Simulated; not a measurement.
The input, for the program:

```yaml
crystal:
  periodic: [false, false, false]
  atoms:
    - {symbol: O, position_ang: [0.000000, 0.000000, 0.201167]}
    - {symbol: Be, position_ang: [0.000000, 0.000000, -1.345833]}
    - {symbol: H, position_ang: [0.000000, 0.000000, 1.144667]}
basis:
  gaussian: {orbitals: 6-31G}
magnetization: {spin_polarized: true, initial_magnetization: 1}
hamiltonian: {xc: {name: r2SCAN}}
correlation: {method: ccsd, electrons: valence}
scf: {lower_state_search: off}
```

```sh
$ dft run in.yaml --threads 1 --pin off --events-out ev --progress --plain --max-ram 2393MiB
```

Log:

```
these checks for a lower state are left out or cut short: stability, starts, cluster_reference, orbital_swaps, neighbouring_geometries, increment
232 factors; integrals over basis functions are off by at most 3.1e-4 eV
mean field evaluation 1: about -2456.5103 eV, gradient 3.9e1 eV
mean field evaluation 2: about -2456.5060 eV, gradient 3.9e1 eV
mean field evaluation 4: about -2461.5179 eV, gradient 9.5e0 eV
mean field evaluation 8: about -2462.2443 eV, gradient 1.3e-1 eV
mean field evaluation 16: about -2462.2445 eV, gradient 2.4e-6 eV
mean field -2462.24448775 eV, -90.4858159557 hartree, gradient 2.5e-6 eV, S^2 0.755663; 0 other end points of the search recorded, 0 dependent functions left out
1 core orbitals not correlated: weight in the atoms' cores, before any rotation towards them, 1.000 or more for the frozen orbitals, at most 0.000 for the correlated occupied ones
reference -2450.43487949 eV, -90.0518208567 hartree; 6, 5 occupied and 13, 14 virtual orbitals, 232 factors
second order -4.12442711 eV of doubles, -0.16347808 eV of singles
cycle   1  -3.90454722 eV  change    3.8e-1 eV  update   8.8e-2
cycle   2  -4.07574707 eV  change   -1.7e-1 eV  update   3.3e-2
cycle   3  -4.12427479 eV  change   -4.9e-2 eV  update   1.0e-2
cycle   4  -4.12644846 eV  change   -2.2e-3 eV  update   3.0e-3
cycle   5  -4.12549647 eV  change    9.5e-4 eV  update   1.4e-3
cycle   6  -4.12521828 eV  change    2.8e-4 eV  update   4.8e-4
cycle   7  -4.12523191 eV  change   -1.4e-5 eV  update   1.8e-4
cycle   8  -4.12532759 eV  change   -9.6e-5 eV  update   6.4e-5
cycle   9  -4.12533705 eV  change   -9.5e-6 eV  update   1.7e-5
cycle  10  -4.12533768 eV  change   -6.2e-7 eV  update   6.4e-6
Total energy: -2454.56021716 eV, -90.2034242200 hartree
Checks for a lower state left out: stability, starts, cluster_reference, orbital_swaps, neighbouring_geometries, increment
```

Ran on 1 thread of INTEL XEON PLATINUM 8581C, shared host: 0.63 s wall, 0.17 GiB peak host memory.

Hardware: one thread of Intel Xeon Platinum 8581C. The machine was shared with other jobs. The program was a development build.
